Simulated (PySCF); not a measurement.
# C2H2 (acetylene): FCI/STO-3G

Aim: the energy change on altering one bond length of C2H2 (acetylene) at FCI/STO-3G, from 2 runs. 

The results are computed with PySCF 2.14.0.

9 further runs of the same task are left out: 3 that didn't finish, 6 set aside as unsound or not needed.

## (1) Starting point

C2H2: 4 atoms, total charge 0, spin state singlet. As SMILES, `C#C`. The shape is that of a PBE0-D4/def2-TZVP optimisation.

Bond lengths: C1–C2 1.197 Å, C1–H3 1.065 Å, C2–H4 1.065 Å. Angles: C1–C2–H4 180.0°, C2–C1–H3 180.0°.

## (2) The energy at FCI/STO-3G

input.xyz reads:

```xyz
4
C2H2
C      0.155500    -0.542100     0.200400
C     -0.155500     0.542100    -0.200400
H      0.432200    -1.506500     0.556900
H     -0.432200     1.506500    -0.556900
```

run.py reads:

```python
from pyscf import gto, scf, mcscf
from pyscf import fci

system = gto.Mole()
system.atom = 'input.xyz'
system.basis = 'sto-3g'
system.max_memory = 1860
system.spin = 0
system.verbose = 3
system.build()

mf = scf.RHF(system)
mf.conv_tol = 1e-10
mf.kernel()
if not mf.converged:
    mf = mf.newton().run(mf.mo_coeff, mf.mo_occ)

cas = mcscf.CASCI(mf, mf.mo_coeff.shape[-1] - 2, (system.nelec[0] - 2, system.nelec[1] - 2))  # full CI above the frozen core
cas.fcisolver = fci.direct_spin0.FCI(system)  # even spin states alone
cas.kernel()
print('<S^2> = %.4f' % cas.fcisolver.spin_square(cas.ci, cas.ncas, cas.nelecas)[0])
e_tot = cas.e_tot
print('Final energy', e_tot)
```

On the command line:

```console
$ OMP_NUM_THREADS=1 python run.py
```

The program printed:

```text
converged SCF energy = -75.8539485484929
CASCI E = -76.0241229922714  E(CI) = -25.1316740434202  S^2 = 0.0000000
<S^2> = 0.0000
Final energy -76.0241229922714
```

It took 0.96 s on 1 thread of Arm Neoverse V2, shared host; peak memory 0.13 GiB.

## (3) The distorted shape

job.py reads:

```python
from pyscf import gto, scf, mcscf
from pyscf import fci

mol = gto.Mole()
mol.atom = 'C 0.404292 -1.409431 0.521029; C -0.155500 0.542100 -0.200400; H 0.680992 -2.373831 0.877529; H -0.432200 1.506500 -0.556900'
mol.basis = 'sto-3g'
mol.verbose = 4
mol.max_memory = 1860
mol.charge = 0
mol.build()

mf = scf.RHF(mol)
mf.conv_tol = 1e-10
mf.kernel()
if not mf.converged:
    mf = mf.newton().run(mf.mo_coeff, mf.mo_occ)

cas = mcscf.CASCI(mf, mf.mo_coeff.shape[-1] - 2, (mol.nelec[0] - 2, mol.nelec[1] - 2))  # full CI above the frozen core
cas.fcisolver = fci.direct_spin0.FCI(mol)  # even spin states alone
cas.kernel()
print('<S^2> = %.4f' % cas.fcisolver.spin_square(cas.ci, cas.ncas, cas.nelecas)[0])
e_tot = cas.e_tot
print(f'total energy: {e_tot:.8f} hartree')
```

On the command line:

```console
$ OMP_NUM_THREADS=1 python job.py
```

The program printed:

```text
PySCF version 2.14.0

[INPUT] num. atoms = 4
[INPUT] num. electrons = 14
[INPUT] charge = 0
[INPUT] spin (= nelec alpha-beta = 2S) = 0
[INPUT] symmetry False subgroup None
[INPUT] Mole.unit = angstrom
[INPUT] Symbol           X                Y                Z      unit          X                Y                Z       unit  Magmom
[INPUT]  1 C      0.404292000000  -1.409431000000   0.521029000000 AA    0.764001154353  -2.663438581472   0.984602112956 Bohr   0.0
[INPUT]  2 C     -0.155500000000   0.542100000000  -0.200400000000 AA   -0.293852412370   1.024420532127  -0.378701115363 Bohr   0.0
[INPUT]  3 H      0.680992000000  -2.373831000000   0.877529000000 AA    1.286888373020  -4.485890456002   1.658289476363 Bohr   0.0
[INPUT]  4 H     -0.432200000000   1.506500000000  -0.556900000000 AA   -0.816739631037   2.846872406657  -1.052388478770 Bohr   0.0

nuclear repulsion = 16.9016059413609
number of shells = 8
number of NR pGTOs = 36
number of NR cGTOs = 12
basis = sto-3g
ecp = {}

******** <class 'pyscf.scf.hf.RHF'> ********
method = RHF
initial guess = minao
damping factor = 0
level_shift factor = 0
DIIS = <class 'pyscf.scf.diis.CDIIS'>
diis_start_cycle = 1
diis_space = 8
diis_damp = 0
SCF conv_tol = 1e-10
SCF conv_tol_grad = None
SCF max_cycles = 50
direct_scf = True
direct_scf_tol = 1e-13
Set gradient conv threshold to 1e-05
Initial guess from minao.
init E= -74.9950855336772

WARN: HOMO 0.00147151298933271 == LUMO 0.00147151773879906

cycle= 1 E= -75.2771851994854  delta_E= -0.282  |g|= 0.0685  |ddm|= 2.84
  HOMO = -0.133011625079357  LUMO = 0.157602618562378  gap/eV = 7.90802
cycle= 2 E= -75.278901589224  delta_E= -0.00172  |g|= 0.0126  |ddm|= 0.158
  HOMO = -0.128522265694589  LUMO = 0.161965574486195  gap/eV = 7.90458
cycle= 3 E= -75.2789847165641  delta_E= -8.31e-05  |g|= 0.0014  |ddm|= 0.0399
  HOMO = -0.128950218545779  LUMO = 0.161514962833855  gap/eV = 7.90396
cycle= 4 E= -75.2789857462814  delta_E= -1.03e-06  |g|= 7.32e-05  |ddm|= 0.00462
  HOMO = -0.128926367238056  LUMO = 0.161536884009011  gap/eV = 7.90391
cycle= 5 E= -75.2789857492184  delta_E= -2.94e-09  |g|= 1.5e-05  |ddm|= 0.000183
  HOMO = -0.128928795453951  LUMO = 0.161534421252925  gap/eV = 7.90391
cycle= 6 E= -75.2789857496756  delta_E= -4.57e-10  |g|= 1.15e-05  |ddm|= 6.14e-05
  HOMO = -0.12892796696911  LUMO = 0.161535224350252  gap/eV = 7.90391
cycle= 7 E= -75.2789857503682  delta_E= -6.93e-10  |g|= 3.43e-06  |ddm|= 0.000163
  HOMO = -0.128928507358049  LUMO = 0.161534704918486  gap/eV = 7.90391
cycle= 8 E= -75.2789857504292  delta_E= -6.1e-11  |g|= 2.43e-07  |ddm|= 6.51e-05
  HOMO = -0.128928494433318  LUMO = 0.161534717317323  gap/eV = 7.90391
Extra cycle  E= -75.2789857504292  delta_E= 4.26e-14  |g|= 1.06e-07  |ddm|= 6.86e-07
converged SCF energy = -75.2789857504292

******** <class 'pyscf.mcscf.casci.CASCI'> ********
CAS (5e+5e, 10o), ncore = 2, nvir = 0
natorb = False
canonicalization = True
sorting_mo_energy = False
******** <class 'pyscf.fci.direct_spin0.FCISolver'> ********
max. cycles = 100
conv_tol = 1e-10
davidson only = False
linear dependence = 1e-14
level shift = 0.001
max iter space = 12
nroots = 1
pspace_size = 400
spin = None
Density matrix diagonal elements [1.92681994 1.95924736 1.71689171 0.35572857 1.22552697 0.77026357
 1.22552694 0.77026358 0.02683231 0.02289906]
CASCI converged
CASCI E = -75.6777363359112  E(CI) = -21.0497239761466  S^2 = 0.0000000
<S^2> = 0.0000
total energy: -75.67773634 hartree
```

Run time: 1.9 s. Hardware: 1 thread of Arm Neoverse V2, shared host; peak memory 0.13 GiB.

## (4) What came out

At FCI/STO-3G, 2 core orbitals frozen:

```
                                                         quantity         value
                                        first shape: total energy  -76.02412 Eh
                first shape: dipole moment (Hartree–Fock density)        0.00 D
                 first shape: HOMO energy (Hartree–Fock orbitals)      -9.55 eV
                 first shape: LUMO energy (Hartree–Fock orbitals)      10.84 eV
               first shape: HOMO–LUMO gap (Hartree–Fock orbitals)      20.39 eV
         first shape: correlation energy (2 core orbitals frozen)    -170.2 mEh
                                    distorted shape: total energy  -75.67774 Eh
            distorted shape: dipole moment (Hartree–Fock density)        0.00 D
             distorted shape: HOMO energy (Hartree–Fock orbitals)      -3.51 eV
             distorted shape: LUMO energy (Hartree–Fock orbitals)       4.40 eV
           distorted shape: HOMO–LUMO gap (Hartree–Fock orbitals)       7.90 eV
     distorted shape: correlation energy (2 core orbitals frozen)    -398.8 mEh
energy change with the C1–C2 bond stretched from 1.197 to 2.155 Å      9.426 eV
```

**Reading.** With the C1–C2 bond stretched from 1.197 to 2.155 Å the energy rises by 9.43 eV (909 kJ/mol). The first shape isn't relaxed at this level, so the change isn't measured from a minimum. The minimal basis adds a large error of its own. Mulliken charges (first shape) of the mean-field density run from -0.11 on C1 to +0.11 on H3.
